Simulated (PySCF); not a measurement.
From one molecule to another.

First species: C5H5O (charge +1).
SMILES: `c1c[o+]ccc1`

Second species: BH7N2.
Cartesian coordinates in Å at the PBE0-D3(BJ)/def2-SVP level; atoms count from 1:
```xyz
10
BH7N2 angstrom
N     -1.3325   -0.3956   -0.0129
B     -0.1809    0.5042   -0.3027
N      1.1705   -0.2730    0.3396
H     -1.8023   -0.7806   -0.8240
H     -2.0381   -0.0177    0.6085
H      0.1231    0.6170   -1.4915
H     -0.1761    1.5786    0.3007
H      1.2694   -1.1903   -0.0967
H      1.0254   -0.4288    1.3377
H      2.0347    0.2534    0.2070
```

Levels: CAM-B3LYP/def2-SVPD for HOMO energy, LUMO energy, HOMO–LUMO gap, static isotropic polarisability and electronic spatial extent ⟨r²⟩ about the centre of nuclear charge; TDDFT CAM-B3LYP/def2-SVPD for lowest singlet excitation; TDA CAM-B3LYP/def2-SVPD for lowest triplet excitation (Tamm–Dancoff); ΔSCF CAM-B3LYP/def2-SVPD for vertical ionisation energy; PBE0-D3(BJ)/def2-SVP for rotational constant A and rotational constant C. Geometries: PBE0-D3(BJ)/def2-SVP. Each species is one conformer at its optimised geometry, gas phase, non-relativistic unless stated. Electronic properties by PySCF.

The conformers computed, where there is a choice (atom-mapped SMILES and torsion angles):
- `[NH2:1][BH2-:2][NH3+:3]`: H–N1–B2–N3 -116°, H–N1–B2–N3 116°

Values for the first species:

| Property | Result |
| --- | --- |
| HOMO energy | -15.29 eV |
| LUMO energy | -6.96 eV |
| HOMO–LUMO gap | 8.33 eV |
| Lowest singlet excitation | 5.31 eV |
| Lowest triplet excitation (Tamm–Dancoff) | 3.57 eV |
| Static isotropic polarisability | 52.4 au |
| Vertical ionisation energy | 16.24 eV |
| Electronic spatial extent ⟨r²⟩ about the centre of nuclear charge | 416 bohr² |
| Rotational constant A | 5.950 GHz |
| Rotational constant C | 2.948 GHz |

Task: Estimate the same properties for the second species, and the change in each.

Result: 
```json
{"property": "HOMO energy", "first": "-15.29 eV", "second": "-7.70 eV", "second less first": "+7.59 eV"}
{"property": "LUMO energy", "first": "-6.96 eV", "second": "0.70 eV", "second less first": "+7.66 eV"}
{"property": "HOMO–LUMO gap", "first": "8.33 eV", "second": "8.40 eV", "second less first": "+0.07 eV"}
{"property": "lowest singlet excitation", "first": "5.31 eV", "second": "5.67 eV", "second less first": "+0.36 eV"}
{"property": "lowest triplet excitation (Tamm–Dancoff)", "first": "3.57 eV", "second": "5.32 eV", "second less first": "+1.75 eV"}
{"property": "static isotropic polarisability", "first": "52.4 au", "second": "40.8 au", "second less first": "-11.6 au"}
{"property": "vertical ionisation energy", "first": "16.24 eV", "second": "8.74 eV", "second less first": "-7.50 eV"}
{"property": "electronic spatial extent ⟨r²⟩ about the centre of nuclear charge", "first": "416 bohr²", "second": "226 bohr²", "second less first": "-190 bohr²"}
{"property": "rotational constant A", "first": "5.950 GHz", "second": "28.989 GHz", "second less first": "+23.039 GHz"}
{"property": "rotational constant C", "first": "2.948 GHz", "second": "6.985 GHz", "second less first": "+4.037 GHz"}
```

On the first: The ΔSCF ionisation energy exceeds −ε(HOMO) by 0.95 eV with CAM-B3LYP. The principal polarisabilities are 31.4, 59.8 and 65.9 au; their mean is the isotropic value.

On the second: The 10 singlets span 5.67 to 8.47 eV, and their oscillator strengths add up to 0.33. The polarisability is 6.04 Å³ as a volume (1 au = 0.148185 Å³), or 1.57 au for each of the 26 electrons.

Wall-clock times with 10 to 11 atoms in the input: PBE0-D3(BJ)/def2-SVP geometry optimisation (2 runs), 22 to 29 s each; TDDFT CAM-B3LYP/def2-SVPD (2 runs), 17 to 45 s each. They ran on one thread (processor not recorded). The times give a sense of scale, and aren't a controlled comparison.
